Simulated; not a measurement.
Input for the program: R-CAM-B3LYP/def2-TZVPPD on CH4S (SMILES CS) with ghost functions. Files ending in .json are basis or fitting sets from the Basis Set Exchange.

Input:
```yaml
crystal:
  periodic: [false, false, false]
  atoms:
    - {symbol: C, position_ang: [-0.26627776, -1.26908617, 3.49194158]}
    - {symbol: S, position_ang: [0.24516648, 0.43806691, 3.87268598]}
    - {symbol: H, position_ang: [-0.28845085, -1.44270242, 2.41840088]}
    - {symbol: H, position_ang: [0.48588497, -1.91711377, 3.93870014]}
    - {symbol: H, position_ang: [-1.23384616, -1.49861499, 3.93323416]}
    - {symbol: H, position_ang: [-0.77345329, 1.05738311, 3.25470124]}
basis:
  gaussian:
    orbitals: def2-TZVPPD.json
    ghost_atoms:
      - {symbol: C, position_ang: [-0.05253314, 0.07524439, -0.09987776]}
      - {symbol: H, position_ang: [-1.11684466, 0.02075430, 0.12847562]}
      - {symbol: H, position_ang: [0.49353200, 0.40839097, 0.78163316]}
      - {symbol: H, position_ang: [0.30373735, -0.90909669, -0.40184656]}
      - {symbol: H, position_ang: [0.10475973, 0.78045081, -0.91489445]}
hamiltonian:
  xc: {name: CAM-B3LYP}
scf: {lower_state_search: off}
```

The log:

```
WARN dft: RAYON_NUM_THREADS=1 ignored (pool sized by the plan → 1); use --threads N
Functional definition: CAM-B3LYP
these checks for a lower state are left out or cut short: stability, starts, cluster_reference, orbital_swaps, neighbouring_geometries, increment
integrals: 0.20 GiB planned
1118 factors; their error is unknown
integrals: 0.24 GiB planned
394 factors; integrals over basis functions are off by at most 3.9e-5 eV
mean field: 1.62 GiB planned
mean field evaluation 1: about -11935.5894 eV, gradient 3.3e1 eV
mean field evaluation 2: about -11935.8753 eV, gradient 3.0e1 eV
mean field evaluation 4: about -11938.0322 eV, gradient 6.5e-1 eV
mean field evaluation 8: about -11938.0404 eV, gradient 3.7e-1 eV
mean field evaluation 16: about -11938.0406 eV, gradient 8.2e-6 eV
mean field -11938.04056487 eV, -438.7148988644 hartree, gradient 8.2e-6 eV, S^2 0.000000; 0 other end points of the search recorded, 0 dependent functions left out
reference -11938.04068933 eV, -438.7149034384 hartree; 13, 13 occupied and 248, 248 virtual orbitals, 1118 factors
Total energy: -11938.04068933 eV, -438.7149034384 hartree
Checks for a lower state left out: stability, starts, cluster_reference, orbital_swaps, neighbouring_geometries, increment
```

The run converged.

Cost: around 2.6 core-seconds (rough).
